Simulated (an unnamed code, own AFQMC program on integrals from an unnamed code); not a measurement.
Atomization energy of CH₂ClNSi, singlet

```xyz
6

N     0.7192   -2.1966    0.8753
C     0.4158   -1.1527    0.4719
Si   -0.0510    0.5257   -0.1676
Cl   -1.9058    0.3863   -1.0350
H     0.9587    0.9201   -1.1790
H    -0.0949    1.4532    0.9881
```

Connectivity, by distances: N–C–SiH2–Cl.

Atoms in their ground-state spins without spin–orbit coupling (mostly on UHF) minus the molecule (RHF), without zero-point energy. The geometry is a stationary point, not shown to be a minimum.

Basis def2-TZVP. Only valence electrons are correlated. Integrals, coupled cluster, full CI and functionals: unnamed code; the random walks run on the same integrals in our own AFQMC program. ph-AFQMC/CISD is guided by a CISD state made of CCSD amplitudes; releasing the constraint for a short imaginary time cuts its bias at the price of noise, slowly where states lie close. ± is one standard error of the sampling. The errors of all members are added in quadrature.

No full CI on the walks' own integrals is used here. The released AFQMC energy serves as the reference, which it does only where one determinant dominates, the energy is flat over the last release times and near the phaseless one (40 meV or 2 meV an electron, half that with transition metals). On small molecules, where full CI could be run and the noise was under 10 meV, such values lay within 10 meV of it in 19 cases of 20, a flattering rate, since the rule was set on those same cases; what remains of the bias isn't in the error bar. Each member takes its own surest rung, up to full CI.

The best estimate is CCSD(T) at the basis-set limit (CBS: def2-TZVPP and def2-QZVPP, with their diffuse functions for anions and beside diffuse sets, CCSD(T) itself extrapolated) plus the step from CCSD(T) to AFQMC with the constraint released in def2-TZVP. Rows without CBS are in def2-TZVP; B2PLYP and the wave-function rows carry a basis error of their own. Core correlation and relativity beyond core potentials are missing, and ± holds the sampling alone.

Cautions: CH₂ClNSi (singlet): the released value is read at 1.00 1/Eh with a noise of 13 meV, more than in the cases checked (meV from the phaseless value at times in 1/Eh: -17 ± 11 at 0.24, -10 ± 11 at 0.50, -26 ± 13 at 1.00); other spins of the molecule weren't checked.

Problem. Estimate: order these levels by their error in the atomization energy against the best estimate, smallest first.
A. B2PLYP
B. HF/CBS
C. PBE
D. CCSD(T)

Solution. A (26.7 kJ/mol), C (40.9 kJ/mol), D (93.9 kJ/mol), B (697.9 kJ/mol).

Best estimate: 2284.6 ± 1.2 kJ/mol.

Best estimates are given only where the step beyond CCSD(T) is under 0.3 eV and no member's determinant is very poor (T1 over 0.05, or 0.07 for open shells, ⟨S²⟩ too high by 0.3, two states mixed), so the hardest cases are missing from such tables.

The functionals ran in a triple-zeta set and keep a basis error of their own, a few kJ/mol for each bond in atomization energies and more for double hybrids, so close places among them and the extrapolated levels can swap.

Each member of a difference takes its own highest rung, so a best estimate needn't equal the limit plus the step of one row. Released energies are given only where the last usable release times agree within the noise; a slower fall can still hide under it.

Timing (inputs of 6 atoms), wall time on one thread of AMD EPYC 7R13 (Zen 3): CCSD(T)/def2-TZVP in the unnamed code, 4.2 s on one NVIDIA H100 GPU, with one thread; PBE/def2-TZVP in the unnamed code, 4.8 s on one thread; B2PLYP/def2-TZVP in the unnamed code, 9.5 s on one thread. Each time covers all that its run computed. The hosts and some GPUs were shared with other jobs. The unnamed code was a development build.
